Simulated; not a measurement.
# Competing steps

Reactants: C₂H₄ClF (CC(F)Cl) (brackets give SMILES or just the links). Saddle points were found for several chosen steps; others may exist. Gas-phase electronic energies, without zero-point energy, by CCSD(T) at an estimated basis limit (MP2 extrapolated from triple and quadruple zeta, plus CCSD(T) − MP2 in triple zeta); the program, def2-TZVPP and QZVPP, frozen cores, on PBE0-D4/def2-TZVP structures. Extrapolation: Hartree–Fock as exp(−7.88 √X), correlation as X^−2.97. No counterpoise correction.

Problem. Rank the steps by the energy of their saddle points, lowest first, and give each saddle's height above the lowest. (Judge from chemistry; the value comes from the calculation.)
A. 1,2-elimination from carbon, to C₂H₃Cl (C=CCl) + HF (breaks or loosens C–F, C–H; forms F–H)
B. 1,2-elimination from carbon, to C₂H₃F (C=CF) + HCl (breaks or loosens C–Cl, C–H; forms Cl–H)

Solution. By the calculation: B (0.000 eV), A (0.263 eV). Heights count from the lowest.

The lowest of these saddles lies at 2.636 eV relative to the reactant.

Problem. Does the lowest of these saddles lead to the lowest end structure (the products still in contact)? (Judge from chemistry; the calculation decides.)

Solution. Computed: No: the step over a higher saddle ends lower. Relative to the reactant, the ends lie at 0.878 (C₂H₃F (C=CF) + HCl); 0.617 (C₂H₃Cl (C=CCl) + HF) eV.

No T1 diagnostic of these runs exceeds 0.021.

For scale, one of the runs: CCSD(T)/def2-TZVPP, 191 basis functions, launched by `dft run in.yaml --threads 2 --pin off --events-out ev --progress --plain --max-ram 4352MiB`. Time: 91 s of wall clock on 2 CPU threads of an Arm Neoverse V1; the host was shared. Peak host memory: 2.2 GiB.
